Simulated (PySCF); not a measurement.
One group Y is varied and pulled off as a radical: Y-Sn(OCH3)3. Gas-phase values, no solvent. Each species was relaxed from one start; no search for lower structures was made at this level. In the def2 sets, heavy atoms carry core potentials. Strings in code marks are SMILES. Quantity: electronic energy of homolysis of the metal–ligand bond (relaxed doublet parts, no counterpoise, zero-point or spin–orbit term). Level 1: PBE-D3(BJ)/def2-SVP // PBE0-D3(BJ)/def2-SVP (PySCF). Level 2: CAM-B3LYP-D3(BJ)/def2-SVP // PBE0-D3(BJ)/def2-SVP (PySCF). In def2-SVP the basis set superposition error makes bonds too strong.

```
case                                                       level 1 (kcal/mol)  level 2 (kcal/mol)
---------------------------------------------------------  ------------------  ------------------
benzyl: `C[O][Sn]([CH2]c1ccccc1)([O]C)[O]C`                              48.3                55.2
trifluoromethyl: `C[O][Sn]([O]C)([O]C)[C](F)(F)F`                        51.6                57.6
isopropyl: `C[O][Sn]([O]C)([O]C)[CH](C)C`                                53.7            withheld
n-butyl: `CCC[CH2][Sn]([O]C)([O]C)[O]C`                                  58.3                64.5
2,2,2-trifluoroethyl: `C[O][Sn]([CH2]C(F)(F)F)([O]C)[O]C`                61.5                68.3
methyl: `C[O][Sn]([CH3])([O]C)[O]C`                                      62.7                68.4
vinyl: `C=[CH][Sn]([O]C)([O]C)[O]C`                                      66.7                73.9
```

Fit level 2 = a + b·x to the 6 complete rows by least squares, with x = level 1 in kcal/mol. Give a, b and the rms residual, and predict the withheld value.

Means of the 6 rows: x̄ = 58.183, ȳ = 64.65 kcal/mol. Σ(x − x̄)² = 244.97 and Σ(x − x̄)(y − ȳ) = 247.62, so b = 1.011 and a = ȳ − b·x̄ = 5.83 kcal/mol. The rms residual is 0.53 kcal/mol. At x = 53.7 the line gives 60.1 kcal/mol. The run for isopropyl: `C[O][Sn]([O]C)([O]C)[CH](C)C` gave 60.0 kcal/mol, so the line is off by 0.1 kcal/mol, within twice the rms residual.

Codes: PySCF.
